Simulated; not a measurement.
Rock-salt RbI was calculated with PBE+SOC (plane waves, PAW).

Settings: plane-wave cutoff 520 eV, 8×8×8 k mesh, Fermi–Dirac smearing 0.01 eV, PAW data made under PBE.

On both sides of the equilibrium volume: at 51.463 Å³/atom the pressure is 0.20 GPa and the direct gap at Γ 3.502 eV; at 53.563 Å³/atom they are -0.17 GPa and 3.424 eV. The fitted bulk modulus is 9.34 GPa.

**Question.** Work out the volume deformation potential of this gap and its pressure coefficient, in two ways.

**Answer.** a_V = dE_g/d ln V = (3.424 − 3.502)/ln(53.563/51.463) = -1.95 eV. Since dP = −B d ln V, dE_g/dP = −a_V/B = 209 meV/GPa. Straight from the pressures: (3.502 − 3.424)/(0.20 − (-0.17)) = 211 meV/GPa. At this level and over this range the gap at Γ widens under pressure.
